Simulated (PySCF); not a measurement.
Match the calculated data to a structure.

All candidates are C4H11N.

- Dipole: 0.47 D [B97-2/pcSseg-2]
- 13C NMR: chemical shifts (computed TMS as zero) by class: 57.4 (1 C), 47.3 (2 C), 16.4 (1 C) ppm [GIAO B97-2/pcSseg-2]
- NMR, other nuclei: isotropic shieldings of nuclei other than C and H, by class: 215 (1 N) ppm [GIAO B97-2/pcSseg-2]
- 1H NMR: chemical shifts (computed TMS as zero) by class: 2.19 (2 H), 2.17 (6 H), 1.08 (3 H) ppm [GIAO B97-2/pcSseg-2]
- Rotational structure: rotational constants A, B, C: 8.173, 3.660, 2.796 GHz [PBE0-D3(BJ)/def2-TZVP]

The electronic properties come from PySCF, for the isolated species, density fitting. Levels stand in brackets. One conformer (not necessarily the lowest) at the PBE0-D3(BJ)/def2-TZVP geometry, without solvent, vibrations or thermal averaging. NMR classes are plain means over equivalent atoms (diastereotopic ones count apart unless rotation or inversion swaps them), as if these changed places fast.

Problem. Which candidate is it?
A. `CNC(C)C`
B. `CCCCN`
C. `CCNCC`
D. `CCN(C)C`
E. `CCCNC`

Solution. D. It is `CCN(C)C`. Numbering: `[CH3:1][CH2:2][N:3]([CH3:4])[CH3:5]`. Its formula, C4H11N, gives 0 degrees of unsaturation, so no ring and no π bond. 4 carbons fall into 3 classes; from least to most shielded: sp3 carbon bound to nitrogen [C2] (57.4 ppm), N-methyl carbon [C4/C5] (47.3 ppm, 2 C, up to 6.6 ppm apart in this geometry), methyl carbon [C1] (16.4 ppm). Hydrogen classes from least to most shielded: 2 H on an sp3 carbon bound to nitrogen, C2 (2.19 ppm, a mean of values up to 0.7 ppm apart in this geometry), 6 H on 2 N-methyl carbons, C4/C5 (2.17 ppm, a mean of values up to 1.4 ppm apart in this geometry), 3 H on a methyl carbon, C1 (1.08 ppm). The other shieldings belong to: 215 ppm, tertiary amine nitrogen [N3]. The optimised geometry has point group C1 and is an asymmetric top.

The others, at the same levels:
- `CCCCN` fails: it has 4 carbon classes against 3; its computed 13C shifts are 48.8 (1 C), 43.4 (1 C), 24.6 (1 C), 17.6 (1 C) ppm, 1H shifts are 2.69 (2 H), 1.33 (2 H), 1.25 (2 H), 1.00 (3 H), 0.39 (2 H) ppm and rotational constant A is 12.239 GHz (against 8.173 GHz).
- `CCNCC` fails: it has 2 carbon classes against 3; its computed 13C shifts are 50.6 (2 C), 18.5 (2 C) ppm, 1H shifts are 2.67 (4 H), 1.14 (6 H), -0.24 (1 H) ppm and rotational constant A is 17.929 GHz (against 8.173 GHz).
- `CCCNC` fails: it has 4 carbon classes against 3; its computed 13C shifts are 60.8 (1 C), 40.6 (1 C), 29.5 (1 C), 14.8 (1 C) ppm, 1H shifts are 2.51 (3 H), 2.45 (2 H), 1.49 (2 H), 0.97 (3 H), -0.12 (1 H) ppm and rotational constant A is 18.816 GHz (against 8.173 GHz).
- `CNC(C)C` fails: its computed 13C shifts are 56.1 (1 C), 38.2 (1 C), 25.0 (2 C) ppm, 1H shifts are 2.63 (1 H), 2.48 (3 H), 0.99 (6 H), 0.38 (1 H) ppm and rotational constant A is 7.602 GHz (against 8.173 GHz).

Each candidate is one conformer, not necessarily the lowest. Dipoles, sizes and rotational constants follow the conformer. The torsions of the flexible species, by atom-mapped SMILES:
- `[CH3:1][CH2:2][N:3]([CH3:4])[CH3:5]`: C1–C2–N3–C4 -65°
- `[CH3:1][CH2:2][CH2:3][CH2:4][NH2:5]`: C1–C2–C3–C4 179°, C2–C3–C4–N5 64°, H–N5–C4–C3 -62°, H–N5–C4–C3 57°
- `[CH3:1][CH2:2][NH:3][CH2:4][CH3:5]`: C1–C2–N3–C4 177°, C2–N3–C4–C5 -177°
- `[CH3:1][CH2:2][CH2:3][NH:4][CH3:5]`: C1–C2–C3–N4 180°, C2–C3–N4–C5 178°
- `[CH3:1][NH:2][CH:3]([CH3:4])[CH3:5]`: C1–N2–C3–C4 71°

Wall time of the runs with 16 atoms in the input: B97-2/pcSseg-2 NMR shielding (5 runs), 29 to 49 s each; PBE0-D3(BJ)/def2-TZVP geometry optimisation (5 runs), 86 s to 3 min each. They ran on 1 to 2 threads of various Arm Neoverse and Intel Xeon processors. This isn't a like-for-like benchmark. The hosts were shared, so the times are rough.
